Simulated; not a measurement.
A made-up structure of C₂H₃S₂ (charge +1), closed shell:

```
7
angstrom
C 0.7855 0.2887 -0.5955
S -0.4539 1.2722 -0.3138
C 0.4321 -1.2159 0.3016
S 1.4831 -2.3990 0.2160
H -0.4339 2.5038 -0.8903
H -1.5109 0.9268 0.4691
H -0.5095 -1.1993 0.8543
```

It is relaxed with PBE-D4/def2-SVP and then PBE0-D4/def2-TZVP. Atoms count as bonded within 1.22 times the sum of their covalent radii (H–H: 0.88 Å). The end point is not checked to be a true minimum.

**Question.** Does its bonding change? (Judge from chemistry; the calculation decides.)

**Answer.** Computed: Yes. Formed: C1–S4; broken: none.

Where it ends: The first stage lowers the energy by 2.79 eV in 24 steps. It ends as C₂H₃S₂ ([SH2][C]1[CH][S]1), total charge +1:
C1  (0.060, -0.168, 0.039)
S2  (-0.657, 1.350, 0.067)
C3  (0.466, -1.162, 0.761)
S4  (0.793, -1.559, -0.923)
H5  (0.162, 2.076, -0.749)
H6  (-1.619, 1.238, -0.896)
H7  (0.588, -1.599, 1.742)
(Å)

Labels in which every atom is bracketed show which atoms are joined, not bond orders.

For scale, one of the runs: PBE0-D4/def2-TZVP relaxation, 154 basis functions, launched by `dft run in.yaml --threads 2 --pin off --events-out ev --progress --plain --max-ram 4352MiB`. The run took about 32 s on 2 CPU threads of an Arm Neoverse V2 (shared host).
